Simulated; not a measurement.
Species: phosphorus atom, P (charge 0, quartet).

Quantity: ionisation energy (to the triplet state of charge +1; each state is the SCF solution reached for its spin), in eV. Correlated levels leave the core frozen unless marked. UHF or UKS for open shells. No spin-orbit coupling. No relativistic terms. CBS marks a two-point X^-3 extrapolation of the correlation energy; Hartree-Fock from the larger set.

CCSD(T)/CBS(aug-cc-pV(T+d)Z,aug-cc-pV(Q+d)Z) gives 10.52 eV.

Q: Another calculation gave 10.38 eV. Which level was it?
A. B3LYP/def2-TZVPD
B. r2SCAN/def2-TZVPD
C. wB97M-V/def2-TZVPD

A: A, B3LYP/def2-TZVPD. The others give 10.26 (wB97M-V), 10.63 (r2SCAN) eV.
